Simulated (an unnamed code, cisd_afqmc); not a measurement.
System: CH5N, charge 0, singlet. CH5N (methanamine, SMILES NC).
B3LYP-D3(BJ)/def2-TZVP minimum from the unnamed code:
```
C
H 1 1.0912
H 1 1.0912 2 107.19
H 1 1.0988 2 107.88 3 -115.94
N 1 1.4624 2 109.21 3 118.20
H 5 1.0129 1 110.75 2 -179.27
H 5 1.0129 6 106.88 1 120.72
```
Charge 0, spin multiplicity 1.

Atomisation energy term by term, kcal/mol (programs: unnamed code, cisd_afqmc). Radicals and triplets start from unrestricted determinants; spin-orbit coupling is neglected. Cores are frozen in correlated methods. Rows without X2C or -DK are non-relativistic. AFQMC/CISD: phaseless, guided by CISD from CCSD amplitudes; bars are statistical, one sigma. Outlying blocks are dropped, and bars are widened where a walk drifts. Over all cases where full CI ran beside it in this data, AFQMC minus full CI had a median of +0.1 mEh and passed +0.4 mEh in a tenth of the cases. CBS(X,Y): correlation extrapolated as X^-3, Hartree-Fock from the larger set (Q,5: extrapolated as (X+1)exp(-9√X)). A bracket is a step between two methods taken in the basis named. '+ core + X2C': CCSD(T) terms for core correlation (cc-pwCVTZ) and scalar relativity (cc-pVTZ-DK). Where a partner has so few electrons that a lower coupled-cluster level is exact, that level stands in.

| term | basis | kcal/mol |
|---|---|---|
| Hartree-Fock | CBS(cc-pVQZ,cc-pV5Z) | 417.13 |
| CCSD correlation | CBS(cc-pVQZ,cc-pV5Z) | 156.16 |
| (T) | CBS(cc-pVQZ,cc-pV5Z) | 7.45 |
| CCSDT(Q) - CCSD(T) | cc-pVDZ | 0.37 |
| core correlation | cc-pwCVTZ | 1.79 |
| scalar relativity | X2C, cc-pVTZ-DK | -0.47 |
| minus zero-point energy | B3LYP-D3(BJ)/def2-TZVP, harmonic | -40.02 |
| sum: D0 |  | 542.4 |

The step beyond CCSD(T) by other levels: AFQMC/CISD in cc-pVDZ 0.59 ± 0.25; AFQMC/CISD in cc-pVTZ 0.20 ± 0.25 kcal/mol.
